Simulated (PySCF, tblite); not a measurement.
# C5H11F: bond homolysis, part 3 of 4

tblite 0.8.0 and PySCF 2.14.0. Atoms count from 0. The steps go on from the part before.

### 18 Optimising the geometry with GFN2-xTB

This step treats C5H11 radical, labelled `[CH2][C@H](C)CC` (the label fixes atoms and charge, not where charge and spin sit).

What the job is given:

```
{"job": {"kind": "relax", "xc": "GFN2-xTB", "basis": "xTB"}, "charge": 0, "multiplicity": 2}
C      2.042300    -0.079200     0.456200
C      0.769800    -0.664700    -0.201700
C     -0.498100     0.011900     0.260700
C     -0.617800     1.465300    -0.283300
C     -1.723800    -0.782800    -0.224800
H      2.183400     0.942500     0.109000
H      1.930600    -0.054300     1.533900
H      2.912400    -0.655900     0.208700
H      0.875800    -0.626600    -1.268200
H      0.703500    -1.729800     0.105200
H     -0.560500     0.027700     1.345600
H     -1.574800     1.888900     0.021700
H      0.168900     2.065800     0.167100
H     -0.531000     1.465700    -1.356900
H     -1.676000    -0.940000    -1.315000
H     -2.668700    -0.277400     0.034700
```

What it wrote:

```text
step      E/eV     max force
  0    -441.29380    2.402
  1    -441.43960    1.519
  2    -441.49534    0.704
  3    -441.52596    0.507
  4    -441.54833    0.276
  5    -441.55578    0.231
  6    -441.56105    0.213
  7    -441.56711    0.210
  8    -441.57267    0.208
  9    -441.57850    0.199
 10    -441.58465    0.240
 11    -441.59069    0.257
 12    -441.59543    0.218
 13    -441.59862    0.188
 14    -441.60116    0.183
 15    -441.60398    0.168
 16    -441.60664    0.131
 17    -441.60838    0.122
 18    -441.60932    0.078
 19    -441.60987    0.054
 20    -441.61020    0.041
 21    -441.61039    0.037
 22    -441.61052    0.033
 23    -441.61066    0.033
 24    -441.61081    0.030
 25    -441.61095    0.031
 26    -441.61107    0.031
 27    -441.61118    0.027
 28    -441.61128    0.025
 29    -441.61134    0.022
 30    -441.61139    0.020
 31    -441.61144    0.018
 32    -441.61149    0.017
 33    -441.61153    0.016
 34    -441.61157    0.016
 35    -441.61161    0.019
 36    -441.61165    0.019
 37    -441.61171    0.019
 38    -441.61176    0.018
 39    -441.61180    0.018
 40    -441.61185    0.017
 41    -441.61191    0.017
 42    -441.61196    0.018
 43    -441.61200    0.013
 44    -441.61203    0.014
 45    -441.61205    0.011
 46    -441.61206    0.008
```

Along the way: (not every step is listed)

| step | energy from step 0 (eV) | largest force (eV/Å) |
| --- | --- | --- |
| 0 | 0.0000 | 2.4017 |
| 1 | -0.1458 | 1.5194 |
| 2 | -0.2015 | 0.7038 |
| 3 | -0.2322 | 0.5074 |
| 4 | -0.2545 | 0.2763 |
| 5 | -0.2620 | 0.2307 |
| 6 | -0.2673 | 0.2126 |
| 7 | -0.2733 | 0.2098 |
| 8 | -0.2789 | 0.2079 |
| 11 | -0.2969 | 0.2571 |
| 14 | -0.3074 | 0.1835 |
| 17 | -0.3146 | 0.1221 |
| 20 | -0.3164 | 0.0415 |
| 23 | -0.3169 | 0.0333 |
| 26 | -0.3173 | 0.0308 |
| 29 | -0.3175 | 0.0220 |
| 32 | -0.3177 | 0.0175 |
| 35 | -0.3178 | 0.0186 |
| 38 | -0.3180 | 0.0179 |
| 41 | -0.3181 | 0.0166 |
| 42 | -0.3182 | 0.0177 |
| 43 | -0.3182 | 0.0131 |
| 44 | -0.3182 | 0.0142 |
| 45 | -0.3183 | 0.0114 |
| 46 | -0.3183 | 0.0077 |

Close pairs (by a distance rule), those that changed most:

| bond | before (Å) | after (Å) | change (Å) |
| --- | --- | --- | --- |
| C2–C4 | 1.539 | 1.476 | -0.064 |
| C4–H15 | 1.103 | 1.073 | -0.030 |
| C4–H14 | 1.103 | 1.073 | -0.030 |
| C1–C2 | 1.510 | 1.535 | +0.025 |
| C0–C1 | 1.548 | 1.524 | -0.023 |
| C1–H8 | 1.072 | 1.092 | +0.020 |
| C1–H9 | 1.110 | 1.093 | -0.018 |
| C0–H7 | 1.073 | 1.088 | +0.015 |

The next job starts from the end point, and lists it.

### 19 Harmonic vibrations with GFN2-xTB

What the job is given:

```
{"job": {"kind": "ir", "xc": "GFN2-xTB", "basis": "xTB"}, "charge": 0, "multiplicity": 2}
C      2.002575    -0.076616     0.452040
C      0.753151    -0.649453    -0.206864
C     -0.544639     0.051809     0.216371
C     -0.564788     1.522327    -0.259652
C     -1.723027    -0.662118    -0.312008
H      2.200275     0.936730     0.112213
H      1.893406    -0.063022     1.534767
H      2.867885    -0.687847     0.204539
H      0.853505    -0.587090    -1.292689
H      0.669381    -1.706131     0.057999
H     -0.599408     0.072131     1.313253
H     -1.515795     1.983453    -0.004020
H      0.231891     2.088984     0.214383
H     -0.437429     1.565088    -1.338715
H     -1.663414    -1.202292    -1.236817
H     -2.687446    -0.528748     0.138316
```

What it wrote:

```text
mode    cm-1     km/mol
  1      61.3      0.23
  2      79.7      0.05
  3     197.6      0.05
  4     236.9      0.26
  5     267.4      0.51
  6     327.4      5.33
  7     405.4      2.98
  8     451.6     10.16
  9     513.2     26.05
 10     802.8      4.76
 11     838.1      1.46
 12     928.5      1.71
 13     974.9      3.04
 14     978.8      4.98
 15    1006.1     15.55
 16    1092.9      0.44
 17    1119.3      0.80
 18    1164.7      0.72
 19    1181.7      0.44
 20    1257.2      1.16
 21    1276.2      0.16
 22    1301.7      4.15
 23    1360.0      0.11
 24    1387.1      2.03
 25    1405.7      0.69
 26    1415.3      1.12
 27    1488.7      0.58
 28    1493.5      3.09
 29    1499.1      1.81
 30    1505.7      2.96
 31    1515.6      0.92
 32    2884.8     42.71
 33    2968.0     43.28
 34    2981.1     30.82
 35    3027.0     43.67
 36    3030.9     51.67
 37    3033.7     18.35
 38    3035.9     45.44
 39    3040.1     22.77
 40    3044.5     50.76
 41    3130.4     28.79
 42    3171.4     43.91
ZPE 376.117  H(298)-E 398.569  G(298)-E 294.678 kJ/mol  S 348.45 J/(mol K)
```

Which atoms move in the most intense modes:

| cm⁻¹ | km/mol | atoms |
| --- | --- | --- |
| 2885 | 42.7 | H10 93 % |
| 2968 | 43.3 | H9 56 %, H8 34 % |
| 2981 | 30.8 | H8 58 %, H9 36 % |
| 3027 | 43.7 | H6 73 %, H7 16 % |
| 3031 | 51.7 | H7 53 %, H5 14 %, H6 12 % |
| 3036 | 45.4 | H13 70 %, H12 19 % |
| 3044 | 50.8 | H5 72 %, H12 13 % |
| 3171 | 43.9 | H14 46 %, H15 43 %, C4 10 % |

### 20 Single point (C5H11 radical): M06-2X/def2-TZVP

Geometry: GFN2-xTB.

The job, as its differences from that of step 19:

```diff
@@ -1,2 +1,2 @@
-{"job": {"kind": "ir", "xc": "GFN2-xTB", "basis": "xTB"}, "charge": 0, "multiplicity": 2}
+{"job": {"kind": "sp", "xc": "M06-2X", "basis": "def2-TZVP", "grid": 3}, "charge": 0, "multiplicity": 2}
 C      2.002575    -0.076616     0.452040
```

What it wrote:

```text
coarse grid: 53096 points
cycle   1  E = -197.0250394541  dE =  4.902e-01  |g| = 2.177e-01  |ddm| = 1.892e+00
cycle   2  E = -197.0420151435  dE = -1.698e-02  |g| = 1.506e-01  |ddm| = 3.257e-01
cycle   3  E = -197.0536511547  dE = -1.164e-02  |g| = 3.365e-02  |ddm| = 1.592e-01
cycle   4  E = -197.0543714485  dE = -7.203e-04  |g| = 1.072e-02  |ddm| = 5.369e-02
cycle   5  E = -197.0544477413  dE = -7.629e-05  |g| = 4.026e-03  |ddm| = 1.094e-02
cycle   6  E = -197.0544652059  dE = -1.746e-05  |g| = 1.076e-03  |ddm| = 9.609e-03
cycle   7  E = -197.0544663516  dE = -1.146e-06  |g| = 3.665e-04  |ddm| = 2.364e-03
final grid: 178480 points
cycle   8  E = -197.0556293951  dE = -8.025e-06  |g| = 1.099e-03  |ddm| = 1.108e-02
cycle   9  E = -197.0556296108  dE = -2.157e-07  |g| = 9.665e-04  |ddm| = 1.798e-03
cycle  10  E = -197.0556300615  dE = -4.507e-07  |g| = 9.913e-05  |ddm| = 7.643e-04
cycle  11  E = -197.0556300707  dE = -9.182e-09  |g| = 3.703e-05  |ddm| = 2.312e-04
converged SCF energy = -197.0556300707
```

Wall time 37 s (1 thread of Arm Neoverse V2, shared host); peak memory 0.92 GiB.

### 21 Optimising the geometry with GFN2-xTB

This step treats C₄H₈F radical, labelled `[CH2][C@@H](C)CF` (the label fixes atoms and charge, not where charge and spin sit).

What the job is given:

```
{"job": {"kind": "relax", "xc": "GFN2-xTB", "basis": "xTB"}, "charge": 0, "multiplicity": 2}
C      0.796800    -0.679400    -0.183900
C     -0.526300     0.028100     0.234500
C     -0.597900     1.443000    -0.259500
C     -1.723100    -0.764400    -0.256700
F     -1.768500    -2.019100     0.375600
H      0.855700    -0.621400    -1.275700
H      0.713300    -1.721300     0.088800
H     -0.542100     0.040700     1.357500
H     -1.557300     1.888800     0.020600
H      0.170800     2.060800     0.155800
H     -0.545300     1.463600    -1.354800
H     -1.677000    -0.963600    -1.315600
H     -2.673500    -0.276900     0.030300
```

What it wrote:

```text
step      E/eV     max force
  0    -469.97199    3.164
  1    -470.19131    1.911
  2    -470.28207    0.886
  3    -470.32737    0.780
  4    -470.36096    0.376
  5    -470.36987    0.278
  6    -470.37823    0.249
  7    -470.38783    0.302
  8    -470.39670    0.247
  9    -470.40517    0.258
 10    -470.41385    0.263
 11    -470.42235    0.278
 12    -470.42921    0.242
 13    -470.43380    0.218
 14    -470.43727    0.207
 15    -470.44109    0.192
 16    -470.44500    0.180
 17    -470.44769    0.142
 18    -470.44902    0.074
 19    -470.44965    0.060
 20    -470.45003    0.052
 21    -470.45030    0.044
 22    -470.45050    0.047
 23    -470.45067    0.047
 24    -470.45084    0.040
 25    -470.45102    0.046
 26    -470.45121    0.042
 27    -470.45143    0.042
 28    -470.45166    0.038
 29    -470.45186    0.044
 30    -470.45204    0.043
 31    -470.45221    0.035
 32    -470.45236    0.033
 33    -470.45247    0.031
 34    -470.45256    0.028
 35    -470.45265    0.032
 36    -470.45275    0.034
 37    -470.45285    0.026
 38    -470.45295    0.030
 39    -470.45307    0.037
 40    -470.45325    0.058
 41    -470.45347    0.058
 42    -470.45367    0.032
 43    -470.45381    0.024
 44    -470.45391    0.035
 45    -470.45402    0.041
 46    -470.45410    0.027
 47    -470.45414    0.014
 48    -470.45416    0.010
 49    -470.45418    0.014
 50    -470.45419    0.011
 51    -470.45420    0.006
```

Along the way: (not every step is listed)

| step | energy from step 0 (eV) | largest force (eV/Å) |
| --- | --- | --- |
| 0 | 0.0000 | 3.1642 |
| 1 | -0.2193 | 1.9109 |
| 2 | -0.3101 | 0.8856 |
| 3 | -0.3554 | 0.7801 |
| 4 | -0.3890 | 0.3757 |
| 5 | -0.3979 | 0.2778 |
| 6 | -0.4062 | 0.2490 |
| 7 | -0.4158 | 0.3018 |
| 8 | -0.4247 | 0.2470 |
| 11 | -0.4504 | 0.2782 |
| 14 | -0.4653 | 0.2069 |
| 17 | -0.4757 | 0.1424 |
| 20 | -0.4780 | 0.0522 |
| 23 | -0.4787 | 0.0467 |
| 26 | -0.4792 | 0.0417 |
| 29 | -0.4799 | 0.0442 |
| 32 | -0.4804 | 0.0332 |
| 35 | -0.4807 | 0.0324 |
| 38 | -0.4810 | 0.0296 |
| 41 | -0.4815 | 0.0582 |
| 44 | -0.4819 | 0.0345 |
| 46 | -0.4821 | 0.0272 |
| 47 | -0.4821 | 0.0144 |
| 48 | -0.4822 | 0.0102 |
| 49 | -0.4822 | 0.0145 |
| 50 | -0.4822 | 0.0114 |
| 51 | -0.4822 | 0.0065 |

Close pairs (by a distance rule), those that changed most:

| bond | before (Å) | after (Å) | change (Å) |
| --- | --- | --- | --- |
| C0–C1 | 1.558 | 1.474 | -0.083 |
| C3–F4 | 1.406 | 1.370 | -0.036 |
| C1–C3 | 1.517 | 1.548 | +0.031 |
| C1–C2 | 1.500 | 1.529 | +0.029 |
| C1–H7 | 1.123 | 1.097 | -0.026 |
| C0–H5 | 1.095 | 1.073 | -0.022 |
| C2–H9 | 1.070 | 1.087 | +0.017 |
| C3–H11 | 1.078 | 1.094 | +0.016 |

The next job starts from the end point, and lists it.

### 22 Harmonic vibrations with GFN2-xTB

What the job is given:

```
{"job": {"kind": "ir", "xc": "GFN2-xTB", "basis": "xTB"}, "charge": 0, "multiplicity": 2}
C      0.663643    -0.732209    -0.261947
C     -0.543475    -0.035416     0.218859
C     -0.610391     1.407983    -0.282172
C     -1.823362    -0.771237    -0.247334
F     -1.901226    -2.014705     0.322387
H      1.075130    -0.493889    -1.223511
H      1.042343    -1.585904     0.263648
H     -0.563432    -0.050389     1.315395
H     -1.495562     1.909579     0.102150
H      0.268356     1.955717     0.047221
H     -0.642924     1.430501    -1.369108
H     -1.822702    -0.915607    -1.332143
H     -2.720773    -0.225643     0.063411
```

What it wrote:

```text
mode    cm-1     km/mol
  1      81.1      0.14
  2     101.1      5.26
  3     204.1      0.45
  4     239.9      5.10
  5     337.0      2.09
  6     397.6      2.72
  7     460.1      0.45
  8     536.1     53.51
  9     859.5      5.37
 10     906.2      0.97
 11     925.6      1.47
 12     967.8      5.35
 13    1050.6     96.88
 14    1087.0      2.85
 15    1139.2      0.77
 16    1166.7      2.64
 17    1210.2      5.77
 18    1261.6      2.25
 19    1302.4      7.13
 20    1327.5      5.76
 21    1394.9      0.05
 22    1410.3      3.31
 23    1441.0      0.14
 24    1494.8      3.22
 25    1499.9      3.75
 26    2916.6     17.41
 27    2931.6     38.54
 28    2951.4     41.40
 29    3034.2     37.36
 30    3037.6     31.22
 31    3051.2     19.42
 32    3137.1     18.40
 33    3183.9     27.63
ZPE 281.397  H(298)-E 302.039  G(298)-E 201.041 kJ/mol  S 338.75 J/(mol K)
```

The strongest bands and the atoms that carry them (share of the mass-weighted mode):

| cm⁻¹ | km/mol | atoms |
| --- | --- | --- |
| 536 | 53.5 | C0 35 %, H5 23 %, H6 21 % |
| 1051 | 96.9 | C3 54 %, F4 36 % |
| 2932 | 38.5 | H12 92 % |
| 2951 | 41.4 | H11 90 % |
| 3034 | 37.4 | H8 78 %, H10 14 % |
| 3038 | 31.2 | H10 77 %, H8 14 % |
| 3051 | 19.4 | H9 90 % |
| 3184 | 27.6 | H6 59 %, H5 30 %, C0 10 % |

### 23 Single point (C4H8F radical, [CH2][C@@H](C)CF): M06-2X/def2-TZVP

Geometry: GFN2-xTB.

The job, as its differences from that of step 22:

```diff
@@ -1,2 +1,2 @@
-{"job": {"kind": "ir", "xc": "GFN2-xTB", "basis": "xTB"}, "charge": 0, "multiplicity": 2}
+{"job": {"kind": "sp", "xc": "M06-2X", "basis": "def2-TZVP", "grid": 3}, "charge": 0, "multiplicity": 2}
 C      0.663643    -0.732209    -0.261947
```

What it wrote:

```text
coarse grid: 45800 points
cycle   1  E = -256.9491748748  dE =  5.287e-01  |g| = 3.386e-01  |ddm| = 1.744e+00
cycle   2  E = -256.9555097622  dE = -6.335e-03  |g| = 3.757e-01  |ddm| = 5.161e-01
cycle   3  E = -256.9979103071  dE = -4.240e-02  |g| = 3.440e-02  |ddm| = 2.683e-01
cycle   4  E = -256.9985684771  dE = -6.582e-04  |g| = 1.781e-02  |ddm| = 4.848e-02
cycle   5  E = -256.9987597338  dE = -1.913e-04  |g| = 5.922e-03  |ddm| = 2.007e-02
cycle   6  E = -256.9987923151  dE = -3.258e-05  |g| = 1.637e-03  |ddm| = 9.613e-03
cycle   7  E = -256.9987958327  dE = -3.518e-06  |g| = 6.641e-04  |ddm| = 3.768e-03
final grid: 149200 points
cycle   8  E = -256.9995483085  dE = -7.999e-06  |g| = 1.497e-03  |ddm| = 9.474e-03
cycle   9  E = -256.9995485940  dE = -2.855e-07  |g| = 1.391e-03  |ddm| = 1.713e-03
cycle  10  E = -256.9995492767  dE = -6.826e-07  |g| = 1.523e-04  |ddm| = 9.256e-04
cycle  11  E = -256.9995492891  dE = -1.244e-08  |g| = 1.094e-04  |ddm| = 2.121e-04
cycle  12  E = -256.9995492947  dE = -5.586e-09  |g| = 1.892e-05  |ddm| = 1.102e-04
converged SCF energy = -256.9995492947
```

Run time: 30 s. Hardware: 1 thread of Arm Neoverse V2, shared host; peak memory 0.86 GiB.

### 24 Optimising the geometry with GFN2-xTB

This step treats C₅H₁₀F radical, labelled `CC[C@@H](C)[CH]F` (the label fixes atoms and charge, not where charge and spin sit).

What the job is given:

```
{"job": {"kind": "relax", "xc": "GFN2-xTB", "basis": "xTB"}, "charge": 0, "multiplicity": 2}
C      2.042300    -0.079200     0.456200
C      0.769800    -0.664700    -0.201700
C     -0.498100     0.011900     0.260700
C     -0.617800     1.465300    -0.283300
C     -1.723800    -0.782800    -0.224800
F     -1.776300    -2.017000     0.355500
H      2.194800     0.950100     0.106700
H      1.941600    -0.051100     1.550000
H      2.909900    -0.671700     0.202500
H      0.857400    -0.622400    -1.261600
H      0.706000    -1.731100     0.093000
H     -0.562000     0.025000     1.352300
H     -1.577500     1.897900     0.038500
H      0.187500     2.061500     0.141600
H     -0.545800     1.484500    -1.347500
H     -2.668700    -0.277400     0.034700
```

What it wrote:

```text
step      E/eV     max force
  0    -556.50701    2.102
  1    -556.64649    1.252
  2    -556.68230    0.663
  3    -556.71101    0.472
  4    -556.72716    0.459
  5    -556.73864    0.502
  6    -556.74869    0.412
  7    -556.75741    0.270
  8    -556.76295    0.229
  9    -556.76669    0.162
 10    -556.76941    0.179
 11    -556.77140    0.140
 12    -556.77270    0.105
 13    -556.77379    0.103
 14    -556.77506    0.136
 15    -556.77635    0.144
 16    -556.77731    0.084
 17    -556.77794    0.057
 18    -556.77847    0.064
 19    -556.77895    0.077
 20    -556.77937    0.051
 21    -556.77975    0.040
 22    -556.78014    0.066
 23    -556.78059    0.092
 24    -556.78103    0.079
 25    -556.78145    0.049
 26    -556.78189    0.052
 27    -556.78240    0.075
 28    -556.78291    0.084
 29    -556.78326    0.050
 30    -556.78348    0.031
 31    -556.78365    0.031
 32    -556.78383    0.047
 33    -556.78401    0.037
 34    -556.78416    0.025
 35    -556.78432    0.030
 36    -556.78453    0.051
 37    -556.78479    0.059
 38    -556.78505    0.048
 39    -556.78529    0.049
 40    -556.78555    0.044
 41    -556.78611    0.071
 42    -556.78662    0.076
 43    -556.78709    0.047
 44    -556.78733    0.034
 45    -556.78750    0.032
 46    -556.78770    0.035
 47    -556.78797    0.041
 48    -556.78824    0.047
 49    -556.78845    0.055
 50    -556.78868    0.050
 51    -556.78896    0.054
 52    -556.78923    0.059
 53    -556.78961    0.060
 54    -556.79005    0.052
 55    -556.79054    0.045
 56    -556.79090    0.037
 57    -556.79109    0.048
 58    -556.79093    0.115
 59    -556.79135    0.043
 60    -556.79149    0.071
 61    -556.79174    0.062
 62    -556.79226    0.092
 63    -556.79245    0.038
 64    -556.79284    0.050
 65    -556.79247    0.327
 66    -556.79383    0.045
 67    -556.79440    0.045
 68    -556.78049    1.029
 69    -556.79553    0.052
 70    -556.79630    0.056
 71    -556.77817    1.146
 72    -556.79764    0.076
 73    -556.79849    0.106
 74    -556.79373    0.772
 75    -556.80024    0.150
 76    -556.80118    0.185
 77    -556.80055    0.610
 78    -556.80384    0.227
 79    -556.80500    0.217
 80    -556.80861    0.245
 81    -556.80972    0.061
 82    -556.81018    0.056
 83    -556.81113    0.053
 84    -556.81177    0.055
 85    -556.81222    0.055
 86    -556.81260    0.049
 87    -556.81294    0.050
 88    -556.81325    0.066
 89    -556.81353    0.084
 90    -556.81381    0.058
 91    -556.81409    0.054
 92    -556.81438    0.030
 93    -556.81454    0.029
 94    -556.81470    0.023
 95    -556.81482    0.027
 96    -556.81492    0.026
 97    -556.81500    0.029
 98    -556.81508    0.022
 99    -556.81517    0.023
100    -556.81529    0.024
101    -556.81540    0.022
102    -556.81548    0.020
103    -556.81554    0.017
104    -556.81560    0.016
105    -556.81564    0.018
106    -556.81567    0.017
107    -556.81569    0.015
108    -556.81572    0.010
```

Relaxation path: (not every step is listed) (the energy doesn't fall at every step)

| step | energy from step 0 (eV) | largest force (eV/Å) |
| --- | --- | --- |
| 0 | 0.0000 | 2.1015 |
| 1 | -0.1395 | 1.2516 |
| 2 | -0.1753 | 0.6629 |
| 3 | -0.2040 | 0.4719 |
| 4 | -0.2201 | 0.4589 |
| 5 | -0.2316 | 0.5024 |
| 6 | -0.2417 | 0.4125 |
| 7 | -0.2504 | 0.2702 |
| 8 | -0.2559 | 0.2289 |
| 17 | -0.2709 | 0.0570 |
| 26 | -0.2749 | 0.0517 |
| 35 | -0.2773 | 0.0298 |
| 44 | -0.2803 | 0.0335 |
| 53 | -0.2826 | 0.0605 |
| 62 | -0.2853 | 0.0916 |
| 71 | -0.2712 | 1.1457 |
| 80 | -0.3016 | 0.2450 |
| 89 | -0.3065 | 0.0843 |
| 98 | -0.3081 | 0.0224 |
| 103 | -0.3085 | 0.0167 |
| 104 | -0.3086 | 0.0156 |
| 105 | -0.3086 | 0.0177 |
| 106 | -0.3087 | 0.0170 |
| 107 | -0.3087 | 0.0145 |
| 108 | -0.3087 | 0.0095 |

Distances of close pairs at the start and the end, largest changes first:

| bond | before (Å) | after (Å) | change (Å) |
| --- | --- | --- | --- |
| C2–C4 | 1.539 | 1.475 | -0.064 |
| C1–C2 | 1.510 | 1.553 | +0.044 |
| C2–C3 | 1.556 | 1.527 | -0.029 |
| C1–H9 | 1.064 | 1.092 | +0.027 |
| C4–H15 | 1.103 | 1.076 | -0.026 |
| C0–C1 | 1.548 | 1.523 | -0.025 |
| C3–H14 | 1.067 | 1.087 | +0.021 |
| C1–H10 | 1.108 | 1.092 | -0.016 |

The final coordinates are the input of the step that follows.

### 25 Vibrational analysis with GFN2-xTB

What the job is given:

```
{"job": {"kind": "ir", "xc": "GFN2-xTB", "basis": "xTB"}, "charge": 0, "multiplicity": 2}
C      2.026920    -0.086642     0.392625
C      0.732819    -0.660295    -0.167944
C     -0.532138     0.057342     0.377382
C     -0.643663     1.485061    -0.153711
C     -1.745441    -0.703432     0.022552
F     -1.980545    -1.853362     0.690608
H      2.175364     0.942183     0.075452
H      2.018987    -0.117896     1.479993
H      2.872368    -0.673842     0.040924
H      0.735333    -0.589803    -1.257348
H      0.667565    -1.716173     0.102450
H     -0.445883     0.074309     1.470664
H     -1.543274     1.961132     0.227894
H      0.212940     2.076807     0.154083
H     -0.690883     1.480747    -1.240121
H     -2.221104    -0.677303    -0.942679
```

What it wrote:

```text
mode    cm-1     km/mol
  1      64.9      0.60
  2      68.6      2.45
  3     183.1      0.25
  4     202.3      1.71
  5     234.3      2.85
  6     277.0      0.27
  7     353.7      6.84
  8     399.1      6.48
  9     485.3      6.74
 10     516.1     14.85
 11     806.4      9.45
 12     853.4      0.65
 13     939.2      7.26
 14     986.2     11.25
 15    1027.0      7.99
 16    1085.5      2.08
 17    1112.8     14.99
 18    1130.6     55.26
 19    1152.5     11.33
 20    1167.5     21.92
 21    1219.9     32.16
 22    1250.9      1.49
 23    1288.8     16.99
 24    1327.9      4.05
 25    1346.8     32.04
 26    1407.9      3.17
 27    1412.9      1.30
 28    1481.3      0.18
 29    1493.4      3.37
 30    1496.8      4.52
 31    1501.7      3.93
 32    1509.8      1.73
 33    2915.6     23.72
 34    2977.5     33.66
 35    2987.8     23.83
 36    3031.6     37.31
 37    3035.1     25.13
 38    3038.4     54.91
 39    3043.7     23.44
 40    3045.8     24.81
 41    3059.1     31.69
 42    3104.4     35.34
ZPE 359.015  H(298)-E 382.819  G(298)-E 273.922 kJ/mol  S 365.24 J/(mol K)
```

Which atoms move in the most intense modes:

| cm⁻¹ | km/mol | atoms |
| --- | --- | --- |
| 1131 | 55.3 | C4 30 %, F5 21 %, H15 14 %, C2 12 % |
| 1220 | 32.2 | H11 33 %, H15 25 %, C4 17 % |
| 1347 | 32.0 | C2 30 %, H11 24 %, C4 20 % |
| 2978 | 33.7 | H9 48 %, H10 41 % |
| 3032 | 37.3 | H8 62 %, H7 25 % |
| 3038 | 54.9 | H14 79 % |
| 3059 | 31.7 | H13 85 % |
| 3104 | 35.3 | H15 92 % |

(Continued in part 4 of 4.)
